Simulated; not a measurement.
Molecular dynamics of CH₇Al

input.yaml

```yaml
crystal:
  periodic: [false, false, false]
  atoms:
    - { symbol: Al, position_ang: [-1.1324, 0.3246, -0.3831] }
    - { symbol: H, position_ang: [-0.9407, -0.8318, 1.2391] }
    - { symbol: H, position_ang: [-1.7429, -0.3643, -1.6193] }
    - { symbol: H, position_ang: [-1.53, 1.798, -0.1718] }
    - { symbol: H, position_ang: [-0.1219, -0.5403, 0.7622] }
    - { symbol: C, position_ang: [1.0537, -0.1328, 0.1127] }
    - { symbol: H, position_ang: [1.5951, 0.3601, 0.9238] }
    - { symbol: H, position_ang: [1.5438, -1.0924, -0.0766] }
    - { symbol: H, position_ang: [1.2754, 0.4789, -0.787] }
magnetization:
  spin_polarized: true
basis:
  gaussian: { orbitals: def2-SVP }
hamiltonian:
  xc: b3lyp
  dispersion: d4
md:
  timestep: 0.5
  n_steps: 150
  ensemble: nve
  temperature: 1000.0
  initial_velocities: maxwell_boltzmann
  seed: 668085
```

Command:

```bash
$ dft run input.yaml --threads 1 --pin off --max-ram 2048MiB --backend cpu --events-out ev --progress --plain --runs-dir out
```

It starts from a rough guess of a transition structure, not a stationary point.

Output, in part (step lines, the closing report, with atoms numbered from 0):

```
md step     0: t =     0.00 fs  T =  1000.0 K  F+E_penalty+E_count = -7743.48092346 eV  E_kin = 0.904820 eV  conserved = -7742.57610347 eV  (23 SCF iters)
[... lines left out ...]
Total energy: -7744.53735124 eV, -284.6064982221 hartree
Atom 0 at    -0.826759     0.324899    -0.472417 Å, force    -0.919608     1.690398    -0.084875 eV/Å
Atom 1 at    -4.380839    -2.850703     4.445492 Å, force    -0.848160     0.104529     0.101585 eV/Å
Atom 2 at    -1.707328    -0.422583    -1.537486 Å, force     0.148228    -0.686412    -0.078771 eV/Å
Atom 3 at    -1.728883     1.733340    -0.175494 Å, force     0.783823    -0.789309     0.254476 eV/Å
Atom 4 at    -5.156642    -2.754086     4.537167 Å, force     0.848468    -0.104626    -0.101563 eV/Å
Atom 5 at     1.104431     0.158150    -0.201518 Å, force    -0.805432     0.475719    -0.184779 eV/Å
Atom 6 at     1.543293     0.805553     0.594097 Å, force    -0.037547    -0.943480    -0.072021 eV/Å
Atom 7 at     1.395786    -0.905019    -0.327351 Å, force     0.527153     0.555411     0.356267 eV/Å
Atom 8 at     1.327706     0.726833    -1.131121 Å, force     0.303076    -0.302230    -0.190319 eV/Å
Dipole moment:     0.246850    -0.184136     0.137897 e Å
```

The steps, from the saved trajectory:

```csv
time (fs),T (K),potential energy less start (eV),conserved less start (meV/atom)
0.0,1000,0.000,0.00
2.5,786,0.196,0.19
5.0,629,0.338,0.22
7.5,738,0.240,0.24
10.0,1118,-0.106,0.08
12.5,1352,-0.317,0.15
15.0,1560,-0.505,0.13
17.5,1789,-0.713,0.11
20.0,1954,-0.861,0.19
22.5,2227,-1.110,0.05
25.0,2338,-1.209,0.16
27.5,2274,-1.151,0.11
30.0,2151,-1.040,0.17
32.5,2103,-0.997,0.18
35.0,2001,-0.904,0.13
37.5,1973,-0.879,0.15
40.0,2038,-0.938,0.13
42.5,2089,-0.985,0.08
45.0,2047,-0.945,0.26
47.5,2283,-1.161,-0.02
50.0,2249,-1.128,0.19
52.5,2113,-1.005,0.15
55.0,2026,-0.928,0.09
57.5,1912,-0.823,0.28
60.0,1842,-0.761,0.15
62.5,1865,-0.781,0.19
65.0,2033,-0.933,0.17
67.5,2040,-0.939,0.17
70.0,2164,-1.052,0.10
72.5,2220,-1.102,0.18
75.0,2168,-1.056,0.04
```

The run went to its last step. The conserved energy stayed within 0.29 meV per atom of its start (net change 0.045 meV per atom), so the integration is sound. The system heated up, since it started high on the potential surface and ran downhill. A run of 0.075 ps of so small a system gives no equilibrium averages. The orbitals stay closed-shell, which can raise the energy where a bond breaks towards radicals; this wasn't checked here.

The step under study would form Al1–C6, H2–H5 and break Al1–H2, H5–C6. These pairs go: Al1–C6 2.29 → 1.96 Å, H2–H5 0.99 → 0.79 Å, Al1–H2 2.00 → 6.85 Å, H5–C6 1.40 → 8.37 Å. In the last frame they stand as after the step (other bonds may differ from the relaxed reactants and products). Also parted: Al1–H5 1.76 → 7.30 Å. It ends as CH5Al + H2. Pairs count as bonded within 1.25 times the sum of covalent radii (0.12 Å more for H–H).

Last frame:

```xyz
9
Properties=species:S:1:pos:R:3
Al -0.827 0.325 -0.472
H -4.381 -2.851 4.446
H -1.707 -0.423 -1.538
H -1.729 1.733 -0.175
H -5.157 -2.754 4.537
C 1.104 0.158 -0.202
H 1.543 0.806 0.594
H 1.396 -0.905 -0.327
H 1.328 0.727 -1.131
```

The run took 4.8 min on 1 CPU thread of a shared host.
